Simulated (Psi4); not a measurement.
# singlet [PH2]−: an attempt with Psi4

Aim: a stability test of [PH2]−.

The calculation is run with Psi4 1.11.

8 further runs of the same task are left out: 3 that didn't finish, 5 set aside as unsound or not needed.

## 1. Starting point

[PH2]−: 3 atoms, total charge -1, spin state singlet. SMILES of the parent species: `[PH2]`. The coordinates come from a GFN2-xTB relaxation. That shape belongs to the parent species and isn't relaxed for this state.

Bond lengths: P1–H2 1.392 Å, P1–H3 1.392 Å. Angles: H2–P1–H3 91.4°.

## 2. The run

Contents of job.inp:

```
memory 1600 MB

molecule {
  -1 1
  P      0.514470    -0.302750     0.252680
  H      0.111510     1.027360     0.172420
  H     -0.625980    -0.724620    -0.425100
}

set {
  reference          uks
  scf_type           pk
  stability_analysis follow
}

energy_value, wavefunction = energy('pbe50/cc-pV(D+d)Z', return_wfn=True)
```

Command:

```console
$ psi4 job.inp job.out -n 1
```

job.out:

```text
Psi4 1.11 release

psi4.driver.p4util.exceptions.ValidationError: Stability analysis root following is only available for unrestricted Hartree--Fock, not present UKS

Printing out the relevant lines from the Psithon --> Python processed input file:
    """)
    core.IO.set_default_namespace("")
    core.set_global_option("REFERENCE", "uks")
    core.set_global_option("SCF_TYPE", "pk")
    core.set_global_option("STABILITY_ANALYSIS", "follow")
--> energy_value, wavefunction = energy('pbe50/cc-pV(D+d)Z', return_wfn=True)

!----------------------------------------------------------------------------------!
!                                                                                  !
!  Stability analysis root following is only available for unrestricted Hartree--  !
!     Fock, not present UKS                                                        !
!                                                                                  !
!----------------------------------------------------------------------------------!

    Psi4 run time: 0:00:00.07
```

Wall time 0.72 s (1 thread of AMD EPYC 9R45 (Zen 5), shared host); peak memory 0.14 GiB.

## 3. What went wrong

The input was rejected.

The telling line is `psi4.driver.p4util.exceptions.ValidationError: Stability analysis root following is only available for unrestricted Hartree--Fock, not present UKS`. The program turns down these settings as typed.
